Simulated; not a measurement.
Calculated with an electronic-structure code (gas phase, PBE0-D4/def2-TZVP geometries, no zero-point term in ΔE). CCSD(T)/CBS is the MP2 limit (def2-TZVPP, def2-QZVPP) plus CCSD(T) − MP2 in def2-TZVPP, frozen cores. This one scheme is used for every species. DFT in def2-TZVPP. One conformer a species, not always the lowest.

Reaction (hydrogenolysis of a C–C bond): `CC(C)C(N)=O` + H₂ → `NC=O` + propane

```csv
level,ΔE (eV)
B2PLYP,-0.42
PBE-QIDH,-0.34
PBE,-0.44
CCSD/def2-SVP,-0.36
CCSD(T)/def2-SVP,-0.31
SCS-MP2/def2-TZVPP,-0.33
MP2/def2-QZVPP,-0.25
SCS-MP2/def2-QZVPP,-0.33
```

Q: What does CCSD(T)/CBS give? (Estimate.)

A: Computed: -0.30 eV. The listed levels differ from it by -0.12, -0.04, -0.14, -0.06, -0.01, -0.03, 0.05, -0.03 eV.

Largest T1 diagnostic among the species: 0.016.

Leaving LDA and LC-ωPBE aside and taking each functional with its dispersion term where it has one, the values, not all of them listed here, spread over 0.15 eV, from B2PLYP to revPBE-D4. LDA lies +0.20 eV from PBE without D4. In def2-TZVPP, CCSD(T) changes the Hartree–Fock value by +0.28 eV (the triples alone add +0.06 eV) and MP2 changes it by +0.33 eV.

CCSD(T)/CBS has its own doubt, a few kJ/mol and more with outer-core shells, so smaller differences from it don't rank the levels.

Wall times of runs on species here (2 to 15 atoms): CCSD(T)/def2-QZVPP single point, 0.15 s on 2 threads; PBE0-D4/def2-TZVP vibrational analysis (4 runs), 0.15 s to 1.7 min each on 2 to 4 threads, plus one NVIDIA H100 GPU for one of the runs. They ran on AMD EPYC 7R13 or AMD EPYC 9R45 (where recorded). Some hosts and some GPUs were shared with other jobs. The program was a development build.
